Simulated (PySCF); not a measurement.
# CCSDTQ/STO-6G run of [BH4]− (SMILES [H][B-]([H])([H])[H])

What is the energy change on altering one bond length of [BH4]− at CCSDTQ/STO-6G? 

Program for the calculation: PySCF 2.14.0.

10 further runs of the same task are left out: 1 that didn't finish, 9 set aside as unsound or not needed.

### 1 The structure to begin with

[BH4]− has 5 atoms, charge -1, and is taken as a singlet. As SMILES, `[H][B-]([H])([H])[H]`. Geometry: relaxed at GFN2-xTB.

Bond lengths: B1–H2 1.229 Å, B1–H3 1.229 Å, B1–H4 1.229 Å, B1–H5 1.229 Å. Angles: H2–B1–H3 109.5°, H2–B1–H4 109.5°, H2–B1–H5 109.5°, H3–B1–H4 109.5°, H3–B1–H5 109.5°, H4–B1–H5 109.5°.

### 2 A single-point energy at CCSDTQ/STO-6G

File run.py:

```python
from pyscf import gto, scf, cc

mol = gto.Mole()
mol.atom = [
    ('B', (0.000000, -0.000190, -0.000050)),
    ('H', (0.011880, -0.020580, 1.229120)),
    ('H', (1.154650, 0.011840, -0.420810)),
    ('H', (-0.587600, 1.007810, -0.387560)),
    ('H', (-0.578930, -0.998880, -0.420690)),
]
mol.spin = 0
mol.charge = -1
mol.basis = 'sto-6g'
mol.max_memory = 1860
mol.verbose = 3
mol.build()

calc0 = scf.RHF(mol)
calc0.conv_tol = 1e-10
calc0.kernel()
if not calc0.converged:
    calc0 = calc0.newton().run(calc0.mo_coeff, calc0.mo_occ)

mycc = cc.CCSDTQ(calc0, frozen=1)
mycc.kernel()
e_final = mycc.e_tot
print(f'total energy: {e_final:.8f} hartree')
```

The run is started by

```sh
OMP_NUM_THREADS=1 python run.py
```

The log of the run:

```text
converged SCF energy = -26.812694926634
_make_eris_incore_RCCSDTQ

WARN: A large `blksize` is being used, which may cause large memory consumption
      for storing contraction intermediates. If memory is sufficient, consider using
      `pyscf.cc.rccsdtq_highm.RCCSDTQ` instead.

RCCSDTQ converged
E(RCCSDTQ) = -26.88170867668116   E_corr = -0.06901375004716739
E_corr(same-spin) = -0.000729295373015667
E_corr(oppo-spin) = -0.0682844546741517
total energy: -26.88170868 hartree
```

Run time: 1 s. Hardware: 1 thread of Arm Neoverse V2, shared host; peak memory 0.11 GiB.

### 3 The distorted shape

File geometry.xyz:

```xyz
5

B      0.470091    -0.806609     0.309965
H      0.481971    -0.826999     1.539135
H      1.624741    -0.794579    -0.110795
H     -0.587600     1.007810    -0.387560
H     -0.108839    -1.805299    -0.110675
```

File run.py:

```python
from pyscf import gto, scf, cc

molecule = gto.M(
    atom='geometry.xyz',
    verbose=3,
    max_memory=1860,
    basis='sto-6g',
    charge=-1,
)

mf = scf.RHF(molecule)
mf.conv_tol = 1e-10
mf.kernel()
if not mf.converged:
    mf = mf.newton().run(mf.mo_coeff, mf.mo_occ)

mycc = cc.CCSDTQ(mf, frozen=1)
mycc.kernel()
e_final = mycc.e_tot
print('Final energy', e_final)
```

The run is started by

```sh
OMP_NUM_THREADS=1 python run.py
```

The log of the run:

```text
converged SCF energy = -26.628104040338
_make_eris_incore_RCCSDTQ

WARN: A large `blksize` is being used, which may cause large memory consumption
      for storing contraction intermediates. If memory is sufficient, consider using
      `pyscf.cc.rccsdtq_highm.RCCSDTQ` instead.

RCCSDTQ converged
E(RCCSDTQ) = -26.73490790832185   E_corr = -0.1068038679838683
E_corr(same-spin) = -0.00135129681673771
E_corr(oppo-spin) = -0.105452571167131
Final energy -26.734907908321855
```

Wall time 1.2 s (1 thread of Arm Neoverse V2, shared host); peak memory 0.11 GiB.

### 4 What came out

Level: CCSDTQ/STO-6G, 1 core orbital frozen.

```
                                                              quantity         value
                                             first shape: total energy  -26.88171 Eh
                      first shape: HOMO energy (Hartree–Fock orbitals)      -2.28 eV
                      first shape: LUMO energy (Hartree–Fock orbitals)      28.38 eV
    first shape: HOMO–LUMO gap (to an unbound level, set by the basis)      30.65 eV
               first shape: correlation energy (1 core orbital frozen)     -69.0 mEh
                                            first shape: T1 diagnostic         0.004
                                         distorted shape: total energy  -26.73491 Eh
                  distorted shape: HOMO energy (Hartree–Fock orbitals)       1.80 eV
                  distorted shape: LUMO energy (Hartree–Fock orbitals)      15.46 eV
distorted shape: HOMO–LUMO gap (to an unbound level, set by the basis)      13.66 eV
           distorted shape: correlation energy (1 core orbital frozen)    -106.8 mEh
                                        distorted shape: T1 diagnostic         0.042
     energy change with the B1–H4 bond stretched from 1.229 to 2.213 Å      3.995 eV
```

What this shows: With the B1–H4 bond stretched from 1.229 to 2.213 Å the energy rises by 3.99 eV (92 kcal/mol). The first shape isn't relaxed at this level, so the change isn't measured from a minimum. The minimal basis adds a large error of its own. Mulliken charges (first shape) of the mean-field density run from -0.23 on H2 to -0.08 on B1. Mulliken charges (distorted shape) of the mean-field density run from -0.49 on H4 to +0.04 on B1. The HOMO (distorted shape) lies at positive energy, 1.80 eV: the electron is unbound at this level or held by a compact basis; values depend on the basis.
